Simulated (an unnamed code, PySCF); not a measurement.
Wanted: the gas-phase enthalpy of formation of CC(C)C([SiH3])[SiH3] at 298 K. Reaction (SMILES): CC(C)C([SiH3])[SiH3] + 4 C (CH4) -> 3 CC (C2H6) [ethane] + 2 C[SiH3] [methylsilane]; bond separation energy.

Geometries: B3LYP-D3(BJ)/def2-TZVP minima from the unnamed code, one conformer each, not searched for the lowest. Cores are frozen in the correlated levels unless marked. Open shells are spin-unrestricted. Spin-orbit coupling is left out. Non-relativistic. Basis-set limits of correlation are two-point, X^-3; Hartree-Fock from the larger set. The bracket is a focal-point correction in the basis named. Thermal terms are rigid-rotor harmonic-oscillator values from B3LYP-D3(BJ) frequencies (unnamed code or PySCF) at 298.15 K and 1 atm. 1 Eh = 627.5095 kcal/mol. PBE is always shown; the other two functionals were drawn at random. The atomisation route leaves out scalar relativity and anharmonic zero-point terms, the atoms' spin-orbit terms, and in the frozen-core level the core correlation. Atomic data: G2/97 table in ASE, which holds older values for B and Si.

Tabulated enthalpies of formation of the partners: C (CH4) -17.8 kcal/mol, ATcT 1.112; CC (C2H6) -20.0 kcal/mol, ATcT 1.112; C[SiH3] -7.0 kcal/mol, G2/97 table. G2/97 and CRC values are older and not checked against later work.

```json
[
 {"level": "PBE/def2-TZVPD (unnamed code)", "computed ΔH of the reaction (kcal/mol)": "2.0", "ΔHf by atomisation and measured atoms (kcal/mol)": "-6.3"},
 {"level": "B3LYP-D3(BJ)/def2-TZVPD (unnamed code + dftd3)", "computed ΔH of the reaction (kcal/mol)": "6.4", "ΔHf by atomisation and measured atoms (kcal/mol)": "-12.7"},
 {"level": "wB97M-V/def2-TZVPD (unnamed code)", "computed ΔH of the reaction (kcal/mol)": "6.6", "ΔHf by atomisation and measured atoms (kcal/mol)": "-13.0"},
 {"level": "RI-MP2/CBS(cc-pV(T+d)Z,cc-pV(Q+d)Z)+[CCSD(T)-MP2]/cc-pV(T+d)Z (unnamed code)", "computed ΔH of the reaction (kcal/mol)": "7.4", "ΔHf by atomisation and measured atoms (kcal/mol)": "-13.7"}
]
```

Q: Derive ΔHf from the reaction at each level, and compare how far the levels part by the two routes.

A: 
The partners sum to -2.8 kcal/mol (products minus other reactants), so ΔHf = (-2.8 - ΔH):
- PBE/def2-TZVPD: -4.8
- B3LYP-D3(BJ)/def2-TZVPD: -9.2
- wB97M-V/def2-TZVPD: -9.4
- RI-MP2/CBS(cc-pV(T+d)Z,cc-pV(Q+d)Z)+[CCSD(T)-MP2]/cc-pV(T+d)Z: -10.2
All levels span 5.4 kcal/mol by the reaction and 7.4 by atomisation; without PBE they span 1.0 and 1.0. The target has no sound value in the tables used.
